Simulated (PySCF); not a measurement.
Order these species by their calculated properties.

Species are written as SMILES; each is one conformer at its optimised geometry, gas phase, non-relativistic unless stated. Electronic properties by PySCF.

Dipoles, sizes and rotational constants follow the conformer. The torsions of the flexible species, by atom-mapped SMILES:
- `[CH2:1]=[CH:2][GaH2-:3][S+:4]([CH3:5])[CH3:6]`: C1–C2–Ga3–S4 -94°, C2–Ga3–S4–C5 56°
- `[Cl:1][CH2:2][SiH2:3][Cl:4]`: Cl1–C2–Si3–Cl4 180°
- `[CH3:1][c:2]1[cH:3][cH:4][cH:5][cH:6][c:7]1[OH:8]`: H–O8–C7–C6 180°

The conformers of `c1csc(C2CCCC2)c1` and `F/C=C\[C@H]1CCCC1=S` aren't listed.

(1) Rank by electronic spatial extent ⟨r²⟩ about the centre of nuclear charge, lowest first (wB97X-D/def2-SVPD at PBE0-D3(BJ)/def2-SVP geometries).
A. `S` (H2S)
B. `ClC[SiH2]Cl` (CH4Cl2Si)
C. `CO[SiH3]` (CH6OSi)
D. `C=[CH][GaH2-][S+](C)C` (C4H11GaS)

(2) Give the two extremes of that set in Å².

(3) Rank by static isotropic polarisability, highest first (wB97X-D/def2-SVPD at PBE0-D3(BJ)/def2-SVP geometries).
A. `c1csc(C2CCCC2)c1` (C9H12S)
B. `[H][Si]([H])([H])OC` (CH6OSi)
C. `ClC[SiH2]Cl` (CH4Cl2Si)
D. `S` (H2S)
E. `C=[CH][GaH2-][S+](C)C` (C4H11GaS)

(4) Rank by vertical ionisation energy, lowest first (ΔSCF wB97X-D/def2-SVPD at PBE0-D3(BJ)/def2-SVP geometries).
A. `C1=CSC(C2CCCC2)=C1` (C9H12S)
B. `S` (H2S)
C. `ClC[SiH2]Cl` (CH4Cl2Si)
D. `C=[CH][GaH2-][S+](C)C` (C4H11GaS)

(5) Rank by HOMO–LUMO gap, highest first (wB97X-D/def2-SVPD at PBE0-D3(BJ)/def2-SVP geometries).
A. `[H][Si]([H])([H])OC` (CH6OSi)
B. `ClC[SiH2]Cl` (CH4Cl2Si)
C. `S` (H2S)
D. `c1csc(C2CCCC2)c1` (C9H12S)
E. `C=[CH][GaH2-][S+](C)C` (C4H11GaS)
F. `F/C=C\[C@H]1CCCC1=S` (C7H9FS)

(6) By how much do the two ends of that ranking differ?

(7) Rank by lowest triplet excitation (Tamm–Dancoff), highest first (TDA wB97X-D/def2-SVPD at PBE0-D3(BJ)/def2-SVP geometries).
A. `C=[CH][GaH2-][S+](C)C` (C4H11GaS)
B. `S` (H2S)
C. `CO[SiH3]` (CH6OSi)
D. `C1CCC(c2sccc2)C1` (C9H12S)
E. `ClC[SiH2]Cl` (CH4Cl2Si)

(8) Rank by smallest rotational constant, highest first (PBE0-D3(BJ)/def2-SVP).
A. `C(Cl)[SiH2]Cl` (CH4Cl2Si)
B. `Cc1ccccc1O` (C7H8O)
C. `C=[CH][GaH2-][S+](C)C` (C4H11GaS)
D. `S` (H2S)
E. `[H][Si]([H])([H])OC` (CH6OSi)

Results:

(1) A (44 bohr²), C (294 bohr²), B (910 bohr²), D (1229 bohr²).

(2) `S` (H2S): 12 Å²; `C=[CH][GaH2-][S+](C)C`: 344 Å².

(3) A (118.2 au), E (103.6 au), C (66.6 au), B (45.3 au), D (24.4 au).

(4) A (8.27 eV), D (9.32 eV), B (10.51 eV), C (10.81 eV).

(5) A (12.02 eV), B (11.68 eV), C (11.16 eV), E (10.52 eV), D (9.64 eV), F (7.96 eV).

(6) By 4.06 eV, between `[H][Si]([H])([H])OC` and `F/C=C\[C@H]1CCCC1=S`.

(7) C (6.91 eV), E (6.18 eV), B (5.72 eV), A (4.31 eV), D (3.71 eV).

(8) D (141.793 GHz), E (5.200 GHz), B (1.329 GHz), A (1.142 GHz), C (1.085 GHz).

Wall-clock times: PBE0-D3(BJ)/def2-SVP geometry optimisation (5 runs, 3 to 17 atoms), 1.4 s to 2.2 min each; TDDFT wB97X-D/def2-SVPD (6 runs, 3 to 22 atoms), 1.1 s to 5.6 min each. They ran on one thread of Arm Neoverse V1 (where recorded). Each time covers all that its run computed. Some hosts were shared, so the times are rough.
